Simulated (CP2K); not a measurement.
# C2H3Al (SMILES [CH]1=[CH][AlH]1): PM6

What is the vertical singlet–triplet gap of C2H3Al at PM6? 

The calculation is run with CP2K 2026.2.

4 further runs of the same task are left out: 2 that didn't finish, 2 set aside as unsound or not needed.

## (1) Starting point

C2H3Al: 6 atoms, total charge 0, spin state singlet. As SMILES, `[CH]1=[CH][AlH]1`. Geometry: a GFN2-xTB relaxation, a rough one for these elements and not checked as a minimum.

Bond lengths: C1–C2 1.401 Å, C1–Al3 1.915 Å, C2–Al3 1.918 Å, C1–H4 1.092 Å, C2–H5 1.091 Å, Al3–H6 1.559 Å. Angles: C1–C2–Al3 68.5°, C2–C1–Al3 68.7°, C1–Al3–C2 42.9°, C1–C2–H5 124.1°, Al3–C2–H5 167.4°, C2–C1–H4 124.4°, Al3–C1–H4 167.0°, C1–Al3–H6 158.6°, C2–Al3–H6 158.5°.

## (2) Energy and gradient at PM6

Input file qs.inp:

```
&GLOBAL
  PROJECT qs
  RUN_TYPE ENERGY_FORCE
  PRINT_LEVEL MEDIUM
&END GLOBAL

&FORCE_EVAL
  METHOD QS
  &DFT
    &QS
      METHOD PM6
      EPS_DEFAULT 1.0E-10
      &SE
        &COULOMB
          CUTOFF [angstrom] 50
          RC_RANGE [angstrom] 0
        &END COULOMB
        &EXCHANGE
          CUTOFF [angstrom] 50
          RC_RANGE [angstrom] 0
        &END EXCHANGE
      &END SE
    &END QS
    # isolated system
    &POISSON
      PERIODIC NONE
      POISSON_SOLVER ANALYTIC
    &END POISSON
    # SCF settings
    &SCF
      SCF_GUESS ATOMIC
      EPS_SCF 1.0E-06
      MAX_SCF 100
      ADDED_MOS 2
      &DIAGONALIZATION
        ALGORITHM STANDARD
      &END DIAGONALIZATION
      &MIXING
        METHOD DIRECT_P_MIXING
        ALPHA 0.4
      &END MIXING
    &END SCF
    &PRINT
      &MOMENTS
        PERIODIC F
        REFERENCE COM
        MAX_MOMENT 1
      &END MOMENTS
      &MO ON
        ENERGIES T
        OCCUPATION_NUMBERS T
        NDIGITS 6
        &EACH
          QS_SCF 0
        &END EACH
        ADD_LAST NUMERIC
      &END MO
      &HIRSHFELD OFF
      &END HIRSHFELD
    &END PRINT
  &END DFT
  &SUBSYS
    &CELL
      ABC 10.2 10 12.4
      PERIODIC NONE
    &END CELL
    &COORD
      UNIT bohr
      C     -1.2542868    -0.9612848    -0.5819601
      C      0.9297264     0.3050774    -1.3783095
      Al     0.3682320     0.7293020     2.1766054
      H     -2.4874276    -2.0511654    -1.8264392
      H      1.6107837     0.3225951    -3.3250865
      H      0.8329724     1.6554946     4.9352087
    &END COORD
    &TOPOLOGY
      &CENTER_COORDINATES
      &END CENTER_COORDINATES
    &END TOPOLOGY
  &END SUBSYS
  # extra output
  &PRINT
    &FORCES ON
    &END FORCES
  &END PRINT
&END FORCE_EVAL
```

Run with:

```
$ OMP_NUM_THREADS=1 cp2k.psmp qs.inp > qs.out
```

What it wrote:

```text
CP2K| version string:                                       CP2K version 2026.2
[...]
 GLOBAL| Method name                                                        CP2K
[...]
 GLOBAL| Run type                                                   ENERGY_FORCE
[...]
                             - Atoms:                                          6
[...]
                             - Spherical basis functions:                     20
[...]
 Number of electrons:                                                         14
[...]
     1 P_Mix/Diag. 0.40E+00    0.0     0.72932007        -8.2006504582 -8.20E+00
[...]
    14 DIIS/Diag.  0.29E-06    0.0     0.00000064       -12.1986252287 -6.18E-12
  *** SCF run converged in    14 steps ***
  Core-core repulsion energy [eV]:                            514.53019273447705
  Core Hamiltonian energy [eV]:                              -536.39293475190334
  Two-electron integral energy [eV]:                         -620.15746320673009
  Electronic energy [eV]:                                    -846.47166635526844
  Total energy [eV]:                                         -331.94147362079127
  Atomic reference energy [eV]:                               337.25212288577706
  Heat of formation [kcal/mol]:                               122.46649109664096
[...]
 SE_DIPOLE| Moment [Debye]         -0.28434071      -0.57735290      -1.72482032
 SE_DIPOLE| Derivative [a.u.]       0.00000000       0.00000000       0.00000000
 ENERGY| Total FORCE_EVAL ( QS ) energy [hartree]            -12.198625228714320
 FORCES| Atomic forces [hartree/bohr]
 FORCES|   Atom     x               y               z               |f|
 FORCES|      1  3.74549962E-02  1.76186332E-02 -3.26207839E-02   5.27011245E-02
 FORCES|      2 -4.41506814E-02 -2.96878838E-02 -2.39848844E-03   5.32579182E-02
 FORCES|      3 -9.13154159E-04 -2.01834709E-03 -6.32804311E-03   6.70460328E-03
 FORCES|      4  1.28467360E-04  5.87144347E-03  2.63561450E-02   2.70025319E-02
 FORCES|      5  8.77639837E-03  1.09107380E-02  2.31050928E-02   2.70169333E-02
 FORCES|      6 -1.29602643E-03 -2.69458379E-03 -8.11392236E-03   8.64732342E-03
 FORCES| Sum     6.93889390E-17  4.85722573E-17 -1.94289029E-16
 FORCES| Total atomic force                                       2.11948852E-16
[...]
```

Run time: 1.1 s. Hardware: 1 thread of Intel Xeon Platinum 8259CL at 2.50GHz (Skylake/Cascade Lake), shared host; peak memory 0.19 GiB.

## (3) The triplet at the same level

Input file gas.inp:

```
&GLOBAL
   PROJECT gas
   RUN_TYPE ENERGY_FORCE
   PRINT_LEVEL MEDIUM
&END

&FORCE_EVAL
   METHOD Quickstep
   &DFT
      CHARGE 0
      MULTIPLICITY 3
      UNRESTRICTED_KOHN_SHAM T
      &QS
         METHOD PM6
         EPS_DEFAULT 1.0E-10
         &SE
            &COULOMB
               CUTOFF [angstrom] 50
               RC_RANGE [angstrom] 0
            &END
            &EXCHANGE
               CUTOFF [angstrom] 50
               RC_RANGE [angstrom] 0
            &END
         &END
      &END
      &POISSON
         PERIODIC NONE
         POISSON_SOLVER ANALYTIC
      &END
      &SCF
         SCF_GUESS ATOMIC
         EPS_SCF 1.0E-06
         MAX_SCF 50
         &OT ON
            MINIMIZER CG
            PRECONDITIONER FULL_ALL
         &END
         &OUTER_SCF
            EPS_SCF 1.0E-06
            MAX_SCF 8
         &END
      &END
      &PRINT
         &MOMENTS
            PERIODIC F
            REFERENCE COM
            MAX_MOMENT 1
         &END
         &MO_CUBES
            NLUMO 3
            NHOMO -1
            WRITE_CUBE F
         &END
         &HIRSHFELD OFF
         &END
      &END
   &END
   &SUBSYS
      &CELL
         ABC [angstrom] 10.2 10 12.4
         PERIODIC NONE
      &END
      &COORD
         UNIT bohr
         C     -1.2542868    -0.9612848    -0.5819601
         C      0.9297264     0.3050774    -1.3783095
         Al     0.3682320     0.7293020     2.1766054
         H     -2.4874276    -2.0511654    -1.8264392
         H      1.6107837     0.3225951    -3.3250865
         H      0.8329724     1.6554946     4.9352087
      &END
      &TOPOLOGY
         &CENTER_COORDINATES
         &END
      &END
   &END
   &PRINT
      &FORCES ON
      &END
   &END
&END
```

Run with:

```
$ OMP_NUM_THREADS=1 cp2k.psmp gas.inp > gas.out
```

What it wrote:

```text
CP2K| version string:                                       CP2K version 2026.2
[...]
 GLOBAL| Method name                                                        CP2K
[...]
 GLOBAL| Run type                                                   ENERGY_FORCE
[...]
                             - Atoms:                                          6
[...]
                             - Spherical basis functions:                     20
[...]
 Number of electrons:                                                          8
[...]
     1 OT CG       0.15E+00    0.0     0.17415527        -9.3748751508 -9.37E+00
[...]
    11 OT CG       0.83E+00    0.0     0.00000071       -12.0945538601 -1.37E-10
  *** SCF run converged in    11 steps ***
  Core-core repulsion energy [eV]:                            514.53019273447705
  Core Hamiltonian energy [eV]:                              -533.33625818111568
  Two-electron integral energy [eV]:                         -620.60696443078007
  Electronic energy [eV]:                                    -843.63974039650577
  Total energy [eV]:                                         -329.10954766202866
  Atomic reference energy [eV]:                               337.25212288577706
  Heat of formation [kcal/mol]:                               187.77226029924756
[...]
 SE_DIPOLE| Moment [Debye]         -0.35933739      -0.73370278      -2.21301391
 SE_DIPOLE| Derivative [a.u.]       0.00000000       0.00000000       0.00000000
 *** WARNING in qs_scf_post_se.F:140 :: Printing of MO cube files not ***
 *** implemented for Semi-Empirical method.                           ***
 ENERGY| Total FORCE_EVAL ( QS ) energy [hartree]            -12.094553860218280
 FORCES| Atomic forces [hartree/bohr]
 FORCES|   Atom     x               y               z               |f|
 FORCES|      1 -8.75868787E-02 -6.04459146E-02 -7.36359302E-03   1.06674235E-01
 FORCES|      2  7.43991495E-02  3.51232323E-02 -6.64340963E-02   1.05746697E-01
 FORCES|      3  5.20140479E-03  1.01997840E-02  2.97358114E-02   3.18639088E-02
 FORCES|      4  7.63804399E-05  6.62155329E-03  2.73859193E-02   2.81751554E-02
 FORCES|      5  9.14222023E-03  1.10589293E-02  2.43472294E-02   2.82607093E-02
 FORCES|      6 -1.23227625E-03 -2.55758430E-03 -7.67127083E-03   8.17973951E-03
 FORCES| Sum     2.35922393E-16 -2.01227923E-16 -5.55111512E-17
 FORCES| Total atomic force                                       3.15013556E-16
[...]
```

It took 4.8 s on 1 thread of Intel Xeon Platinum 8259CL at 2.50GHz (Skylake/Cascade Lake), shared host; peak memory 0.19 GiB.

## (4) Summary of results

At PM6:

```
                                          quantity           value
                             singlet: total energy    -12.19863 Eh
                            singlet: dipole moment          1.84 D
                              singlet: HOMO energy        -8.75 eV
                              singlet: LUMO energy         1.24 eV
                            singlet: HOMO–LUMO gap         9.99 eV
singlet: heat of formation at this unrelaxed shape  122.5 kcal/mol
                 singlet: largest force on an atom      2.739 eV/Å
                             triplet: total energy    -12.09455 Eh
                            triplet: dipole moment          2.36 D
triplet: heat of formation at this unrelaxed shape  187.8 kcal/mol
                 triplet: largest force on an atom      5.485 eV/Å
  vertical energy of the triplet above the singlet        2.832 eV
```

**Reading.** At this shape the triplet lies 2.83 eV (65 kcal/mol) above the singlet. The largest force (singlet) is 2.74 eV/Å: the shape isn't a stationary point for this species at this level.
